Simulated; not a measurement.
in.yaml

```yaml
crystal:
  periodic: [false, false, false]
  atoms:
    - {symbol: C, position_ang: [0.000000, 0.000000, 0.764400]}
    - {symbol: B, position_ang: [0.000000, 0.000000, -0.643400]}
    - {symbol: N, position_ang: [0.000000, 0.000000, -1.957100]}
    - {symbol: H, position_ang: [0.000000, 0.000000, 1.836100]}
basis:
  gaussian: {orbitals: cc-pVDZ}
total_charge: 1
magnetization: {spin_polarized: false}
correlation: {method: bccd_t, electrons: outside_noble_gas}
```

```sh
$ dft run in.yaml --threads 1 --pin off --events-out ev --progress --plain --max-ram 2393MiB
```

Output:

```
446 factors; integrals over basis functions are off by at most 1.3e-3 eV
mean field evaluation 1: about -3166.7821 eV, gradient 7.2e1 eV
mean field evaluation 2: about -3166.7835 eV, gradient 7.2e1 eV
mean field evaluation 4: about -3182.2176 eV, gradient 2.0e1 eV
mean field evaluation 8: about -3183.2504 eV, gradient 2.2e-1 eV
mean field evaluation 16: about -3184.0198 eV, gradient 3.8e0 eV
mean field evaluation 32: about -3183.2506 eV, gradient 1.9e-2 eV
mean field evaluation 64: about -3182.1051 eV, gradient 4.1e-2 eV
mean field evaluation 96: about -3182.1057 eV, gradient 4.6e-1 eV
mean field evaluation 128: about -3177.7914 eV, gradient 2.3e-2 eV
mean field evaluation 160: about -3182.1051 eV, gradient 3.3e-3 eV
...
cycle   4  -11.16791091 eV  change    1.7e-2 eV  update   2.1e-3
cycle   5  -11.17518275 eV  change   -7.3e-3 eV  update   1.7e-3
cycle   6  -11.17853598 eV  change   -3.4e-3 eV  update   7.1e-4
cycle   7  -11.18060053 eV  change   -2.1e-3 eV  update   3.7e-4
cycle   8  -11.18146132 eV  change   -8.6e-4 eV  update   1.6e-4
cycle   9  -11.18171784 eV  change   -2.6e-4 eV  update   5.2e-5
cycle  10  -11.18178247 eV  change   -6.5e-5 eV  update   1.6e-5
cycle  11  -11.18180125 eV  change   -1.9e-5 eV  update   5.2e-6
cycle  12  -11.18180591 eV  change   -4.7e-6 eV  update   2.2e-6
cycle  13  -11.18180450 eV  change    1.4e-6 eV  update   6.5e-7
perturbative correction -1.47643999 eV, -0.0542581688 hartree
WARN: these amplitudes may be one of several solutions (largest doubles amplitude 0.25, level shift 2.68 eV)
Total energy: -3195.90889475 eV, -117.4474856171 hartree
```

Ran on 1 thread of Arm Neoverse V1, shared host: 4.3 s wall, 0.16 GiB peak host memory.
